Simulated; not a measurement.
**K3Sb (Fm-3m, No. 225; cell taken from a computed entry)**

All values below come from r²SCAN+SOC (PAW).

Numerical settings: plane-wave cutoff 560 eV, 8×8×8 k mesh, Fermi–Dirac smearing 0.01 eV, PAW data made under PBE.

Cell (relaxed with PBEsol):

K3Sb is taken in the cubic space group Fm-3m (No. 225), Pearson symbol cF16. Lattice parameters: a = b = c = 8.389 Å, α = β = γ = 90.00°. K1 on 4b has 6 Sb at 4.194 Å (octahedral). K2 on 8c is surrounded by 4 Sb at 3.632 Å (tetrahedral). Sb on 4a is coordinated by 8 K at 3.632 Å and 6 K at 4.194 Å. (Neighbours: up to the widest gap in distance over summed covalent radii, below 1.35, at either atom; cation-cation and far metal-metal contacts left out.)
(The calculation used a cell of 4 atoms; values per cell refer to that cell.)

For K3Sb (Fm-3m, No. 225; cell taken from a computed entry), the band gap is 1.30 eV (direct).

Note: cell and atoms aren't relaxed at this level (pressure 0.4 GPa).

Computed values are for the static lattice.

The result took around 3 core-minutes (rough).

The program is a quantum-chemistry and plane-wave code.
